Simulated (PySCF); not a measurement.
# Static response to an electric field

Ethylisocyanate, C3H5NO.
Structure used (PBE0-D3(BJ)/def2-SVP), in Å, numbered top down from 1:
```
atom  x, y, z in Å
C1    -1.160   -0.592    0.042
C2    -0.333    0.679   -0.053
N3     1.064    0.435   -0.196
C4     1.981   -0.303    0.014
O5     2.948   -0.950    0.166
H6    -2.228   -0.345    0.143
H7    -1.034   -1.210   -0.859
H8    -0.863   -1.191    0.916
H9    -0.663    1.283   -0.913
H10   -0.492    1.307    0.840
```

Level: PBE0/def2-SVPD (PySCF), static field, nuclei fixed, core orbitals frozen in the response. The polarisability tensor in these axes (au):

```
x   60.62 -9.44  1.92
y   -9.44 44.48 -1.44
z    1.92 -1.44 36.39
```

Question: Give the principal values, the mean and the anisotropy Δα = √{½[(α1 − α2)² + (α2 − α3)² + (α1 − α3)²]}.

Answer: Principal values 36.14, 40.20 and 65.17 au; mean 47.17 au = 6.99 Å³ = 7.78 × 10⁻⁴⁰ C²·m²/J; Δα = 27.23 au (58 % of the mean).

Question: What is the dipole moment, and where does it point?

Answer: (-3.17, 0.88, 0.06) D, 3.29 D in size, pointing from the negative to the positive side. Measured along this direction, the outermost atoms are O5 at the negative end and H6 at the positive end.

Question: Refractivity n − 1 of an ideal gas of it at 350 K and 1 atm, from the electronic α?

Answer: N = p/kT = 2.0968 × 10¹⁹ cm⁻³, so n − 1 = 2π × N × 6.99 × 10⁻²⁴ cm³ = 921 × 10⁻⁶ at long wavelengths.

Question: In a dilute gas of rigid molecules at 273 K, how does the orientational term μ²/3kT compare with the electronic polarisability?

Answer: In Gaussian units μ²/3kT = 95.84 Å³ against 6.99 Å³, a ratio of 13.71; the Debye molar polarisation (4π/3)N_A(α + μ²/3kT) is 259.4 cm³/mol, leaving out the vibrational part.

Question: What depolarisation ratio follows for Rayleigh scattering of linearly polarised light, taking the static tensor?

Answer: ρ = 3Δα²/(45ᾱ² + 4Δα²) = 2224.0/(100110 + 2965.4) = 0.0216.

Question: What molar refraction does this α imply?

Answer: Lorentz–Lorenz: R = (4π/3)N_A α = 2.5225 cm³/(mol·Å³) × 6.99 Å³ = 17.6 cm³/mol, in the limit of long wavelengths.

The structure is a single PBE0-D3(BJ)/def2-SVP conformer in the gas phase; no vibrational or solvent corrections.

The TDDFT PBE0/def2-SVPD run behind this (10 atoms in its input) took 12 s of wall time on one thread of Arm Neoverse V2, with a peak memory of 0.65 GiB. The host was shared, so the time is rough.
